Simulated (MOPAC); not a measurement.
# PM7 run of C4H8O2 (methyl propionate)

Aim: the adiabatic ionisation energy of C4H8O2 (methyl propionate) at PM7, from 2 runs. 

The calculation is run with MOPAC 23.2.5.

3 further runs of the same task are left out: 3 set aside as unsound or not needed.

### Step 1. The system as given

C4H8O2 has 14 atoms, charge 0, and is taken as a singlet. SMILES: `CCC(=O)OC`. All atoms were displaced at random from a relaxed shape. The run starts from this shape.

Bond lengths: C1–C2 1.522 Å, C2–C3 1.536 Å, C3–O4 1.176 Å, C3–O5 1.333 Å, O5–C6 1.438 Å, C1–H7 1.092 Å, C1–H8 1.100 Å, C1–H9 1.072 Å, C2–H10 1.105 Å, C2–H11 1.083 Å, C6–H12 1.074 Å, C6–H13 1.115 Å, C6–H14 1.082 Å. Some angles: C1–C2–C3 109.9°, C2–C3–O4 124.5°, C2–C3–O5 109.0°, O4–C3–O5 126.4°, C3–O5–C6 114.8°, C1–C2–H10 109.8°, C1–C2–H11 111.1°, C3–C2–H10 108.3°, C3–C2–H11 107.6°, C2–C1–H7 109.2°.

### Step 2. A geometry optimisation at PM7

mol.mop reads:

```
PM7 DISP EF BONDS GNORM=0.05 SINGLET CYCLES=300 GRADIENTS THREADS=1 AUX(PRECISION=6)
optimise of C4H8O2

C     -1.211690    -1.622852    -0.073406
C     -0.292496    -0.971723     0.950455
C      0.009018     0.476980     0.536913
O     -0.553355     1.421055     0.957038
O      0.965029     0.473653    -0.392560
C      1.309297     1.770794    -0.908996
H     -2.140457    -1.051785    -0.137554
H     -1.441405    -2.649260     0.248418
H     -0.730056    -1.641270    -1.031142
H      0.662539    -1.524786     1.000773
H     -0.756613    -0.942472     1.928269
H      1.640365     2.411856    -0.112887
H      0.406693     2.250152    -1.355948
H      2.078506     1.602287    -1.650943
```

Started as:

```console
$ mopac mol.mop
```

mol.out:

```text
MOPAC v23.2.5
PM7 CALCULATION RESULTS
[...]
 *  GNORM      - EXIT WHEN GRADIENT NORM DROPS BELOW 0.050
[...]
           Empirical Formula: C4 H8 O2  =    14 atoms
      MOLECULAR POINT GROUP   :   C1
[...]
 CYCLE:     1 TIME:   0.008 TIME LEFT:  2.00D  GRAD.:   105.287 HEAT: -97.78506
[...]
 CYCLE:   140 TIME:   0.008 TIME LEFT:  2.00D  GRAD.:     0.042 HEAT: -101.2496
[...]
     SCF FIELD WAS ACHIEVED
[...]
                              SUM =       -101.24956 KCAL/MOL = FINAL HEAT OF FORMATION
          TOTAL ENERGY            =      -1190.42556 EV
          ELECTRONIC ENERGY       =      -4490.28168 EV
          CORE-CORE REPULSION     =       3299.85612 EV
          COSMO AREA              =        131.05 SQUARE ANGSTROMS
          COSMO VOLUME            =        116.43 CUBIC ANGSTROMS
          GRADIENT NORM           =          0.04220          =       0.01128 PER ATOM
          IONIZATION POTENTIAL    =         10.802136 EV
          HOMO LUMO ENERGIES (EV) =        -10.802  1.111
          NO. OF FILLED LEVELS    =         18
          MOLECULAR WEIGHT        =         88.1060         POINT GROUP:  C1
[...]
              NET ATOMIC CHARGES AND DIPOLE CONTRIBUTIONS
  ATOM NO.   TYPE          CHARGE      No. of ELECS.   s-Pop       p-Pop
    1          C          -0.422141        4.4221     1.05000     3.37214
    2          C          -0.328259        4.3283     1.06299     3.26527
    3          C           0.603076        3.3969     1.12450     2.27243
    4          O          -0.503628        6.5036     1.87601     4.62762
    5          O          -0.421143        6.4211     1.86678     4.55436
    6          C          -0.169620        4.1696     1.08530     3.08432
    7          H           0.164989        0.8350     0.83501
    8          H           0.151027        0.8490     0.84897
    9          H           0.151440        0.8486     0.84856
   10          H           0.174475        0.8255     0.82552
   11          H           0.174248        0.8258     0.82575
   12          H           0.139643        0.8604     0.86036
[...]
 DIPOLE           X         Y         Z       TOTAL
 POINT-CHG.     1.144    -1.456    -0.294     1.875
 HYBRID        -0.008     0.122     0.008     0.123
 SUM            1.136    -1.334    -0.286     1.775
[...]
 * JOB ENDED NORMALLY *
[...]
```

Wall time 0.7 s (1 thread of Arm Neoverse N1, shared host).

Step by step:

```
step  energy from the first frame kept (eV)  largest force (eV/Å)
   0                                 0.0000                2.8379
   6                                -0.1377                0.1809
  12                                -0.1399                0.0864
  18                                -0.1405                0.0182
  24                                -0.1406                0.0082
  30                                -0.1408                0.0167
  36                                -0.1416                0.0180
  42                                -0.1418                0.0122
  48                                -0.1422                0.0477
  54                                -0.1427                0.0124
  60                                -0.1438                0.0447
  66                                -0.1446                0.0177
  72                                -0.1454                0.0485
  78                                -0.1467                0.0359
  84                                -0.1478                0.0373
  90                                -0.1483                0.0302
  96                                -0.1484                0.0933
 102                                -0.1486                0.0740
 108                                -0.1492                0.0159
 114                                -0.1498                0.0363
 120                                -0.1500                0.0143
 126                                -0.1501                0.0271
 132                                -0.1502                0.0157
 138                                -0.1502                0.0015
 139                                -0.1502                0.0007
```

After the run. Bond lengths: C1–C2 1.525 Å, C2–C3 1.500 Å, C3–O4 1.202 Å, C3–O5 1.360 Å, O5–C6 1.423 Å, C1–H7 1.100 Å, C1–H8 1.096 Å, C1–H9 1.097 Å, C2–H10 1.111 Å, C2–H11 1.112 Å, C6–H12 1.095 Å, C6–H13 1.095 Å, C6–H14 1.096 Å. Some angles: C1–C2–C3 109.4°, C2–C3–O4 128.3°, C2–C3–O5 109.3°, O4–C3–O5 122.3°, C3–O5–C6 116.3°, C1–C2–H10 110.8°, C1–C2–H11 110.7°, C3–C2–H10 111.2°, C3–C2–H11 108.8°, C2–C1–H7 111.3°.

### Step 3. The doublet cation: a structure relaxation at PM7

c4h8o2.mop reads:

```
PM7 DISP DOUBLET GNORM=0.05 UHF CHARGE=1 CYCLES=300 AUX(PRECISION=6) T=10M THREADS=1
C4H8O2, PM7

C -1.461997 1 -1.619518 1 0.253611 1
C -0.125611 1 -1.055039 1 0.723800 1
C -0.020334 1 0.384985 1 0.315880 1
O -0.829521 1 1.262421 1 0.461624 1
O 1.188283 1 0.599707 1 -0.269765 1
C 1.450186 1 1.928649 1 -0.706294 1
H -2.303813 1 -1.011087 1 0.616921 1
H -1.611952 1 -2.643070 1 0.616995 1
H -1.529961 1 -1.644128 1 -0.841267 1
H 0.719700 1 -1.650979 1 0.317964 1
H -0.038537 1 -1.120645 1 1.830380 1
H 1.446786 1 2.613287 1 0.148491 1
H 0.703551 1 2.238768 1 -1.445194 1
H 2.447557 1 1.851135 1 -1.153889 1
```

Started as:

```console
$ mopac c4h8o2.mop
```

c4h8o2.out:

```text
MOPAC v23.2.5
PM7 CALCULATION RESULTS
[...]
 *  GNORM      - EXIT WHEN GRADIENT NORM DROPS BELOW 0.050
[...]
           Empirical Formula: C4 H8 O2  =    14 atoms
      MOLECULAR POINT GROUP   :   C1
[...]
 CYCLE:     1 TIME:   0.023 TIME LEFT: 10.00M  GRAD.:   129.929 HEAT:  134.0094
[...]
 CYCLE:    44 TIME:   0.008 TIME LEFT: 10.00M  GRAD.:     0.043 HEAT:  129.0731
[...]
     SCF FIELD WAS ACHIEVED
[...]
                              SUM =        129.07312 KCAL/MOL = FINAL HEAT OF FORMATION
          TOTAL ENERGY            =      -1180.43792 EV
          ELECTRONIC ENERGY       =      -4457.80967 EV
          CORE-CORE REPULSION     =       3277.37175 EV
          COSMO AREA              =        131.86 SQUARE ANGSTROMS
          COSMO VOLUME            =        117.33 CUBIC ANGSTROMS
          GRADIENT NORM           =          0.04294          =       0.01148 PER ATOM
          IONIZATION POTENTIAL    =         17.096577 EV
          ALPHA SOMO LUMO (EV)    =        -17.114 -6.082
          BETA  SOMO LUMO (EV)    =        -17.097 -9.014
          NO. OF ALPHA ELECTRONS  =         18
          NO. OF BETA  ELECTRONS  =         17
          MOLECULAR WEIGHT        =         88.1060         POINT GROUP:  C1
[...]
              NET ATOMIC CHARGES AND DIPOLE CONTRIBUTIONS
  ATOM NO.   TYPE          CHARGE      No. of ELECS.   s-Pop       p-Pop
    1          C          -0.452565        4.4526     1.05203     3.40053
    2          C          -0.257983        4.2580     1.07715     3.18083
    3          C           0.392478        3.6075     1.18361     2.42391
    4          O           0.126079        5.8739     1.92142     3.95250
    5          O          -0.146987        6.1470     1.86939     4.27760
    6          C          -0.232011        4.2320     1.11300     3.11902
    7          H           0.178199        0.8218     0.82180
    8          H           0.206508        0.7935     0.79349
    9          H           0.178435        0.8216     0.82157
   10          H           0.221146        0.7789     0.77885
   11          H           0.218613        0.7814     0.78139
   12          H           0.177908        0.8221     0.82209
[...]
 DIPOLE           X         Y         Z       TOTAL
 POINT-CHG.     0.450     0.492     0.212     0.700
 HYBRID         0.094     0.432    -0.056     0.445
 SUM            0.544     0.924     0.156     1.083
[...]
                    (S**2)  =    0.764368
[...]
 * JOB ENDED NORMALLY *
[...]
```

Run time: 0.32 s. Hardware: 1 thread of Arm Neoverse N1, shared host.

Steps, from the record of the run:

```
step  energy from the first frame kept (eV)  largest force (eV/Å)
   0                                 0.0000                4.1710
   2                                -0.1667                0.6587
   4                                -0.1824                0.5968
   6                                -0.1952                0.3924
   8                                -0.2039                0.2418
  10                                -0.2091                0.3305
  12                                -0.2113                0.1979
  14                                -0.2123                0.0541
  16                                -0.2127                0.0257
  18                                -0.2129                0.0181
  20                                -0.2130                0.0350
  22                                -0.2133                0.0301
  24                                -0.2134                0.0291
  26                                -0.2137                0.0252
  28                                -0.2139                0.0151
  30                                -0.2139                0.0106
  32                                -0.2140                0.0197
  34                                -0.2140                0.0134
  36                                -0.2140                0.0134
  38                                -0.2140                0.0075
  40                                -0.2141                0.0015
  42                                -0.2141                0.0011
  43                                -0.2141                0.0010
```

After the run. Bond lengths: C1–C2 1.515 Å, C2–C3 1.506 Å, C3–O4 1.265 Å, C3–O5 1.310 Å, O5–C6 1.444 Å, C1–H7 1.100 Å, C1–H8 1.110 Å, C1–H9 1.101 Å, C2–H10 1.125 Å, C2–H11 1.123 Å, C6–H12 1.097 Å, C6–H13 1.097 Å, C6–H14 1.111 Å. Some angles: C1–C2–C3 111.0°, C2–C3–O4 119.0°, C2–C3–O5 115.3°, O4–C3–O5 125.7°, C3–O5–C6 118.2°, C1–C2–H10 110.8°, C1–C2–H11 111.1°, C3–C2–H10 109.2°, C3–C2–H11 109.5°, C2–C1–H7 113.7°.

### Step 4. Summary of results

Level: PM7.

```
                                                               quantity            value
                                    run 1, PM7: total energy at the end     -43.74733 Eh
                                              run 1, PM7: dipole moment           1.78 D
                                                run 1, PM7: HOMO energy        -10.80 eV
                                                run 1, PM7: LUMO energy          1.11 eV
                                              run 1, PM7: HOMO–LUMO gap         11.91 eV
                                          run 1, PM7: dispersion energy     -3.24 kJ/mol
                                          run 1, PM7: heat of formation  -101.2 kcal/mol
                                doublet cation: total energy at the end     -43.38029 Eh
                             doublet cation: HOMO energy (over α and β)        -17.10 eV
                             doublet cation: LUMO energy (over α and β)         -9.01 eV
                                      doublet cation: dispersion energy     -3.24 kJ/mol
                                      doublet cation: heat of formation   129.1 kcal/mol
                                                   doublet cation: ⟨S²⟩            0.764
adiabatic ionisation energy (to the doublet cation, no zero-point term)         9.988 eV
```

In words: The adiabatic ionisation energy (to the doublet cation, no zero-point term) is 9.99 eV (964 kJ/mol). The optimisation (run 1, PM7) took 139 steps and changed the energy by -0.150 eV. The optimisation (doublet cation) took 43 steps and changed the energy by -0.214 eV.
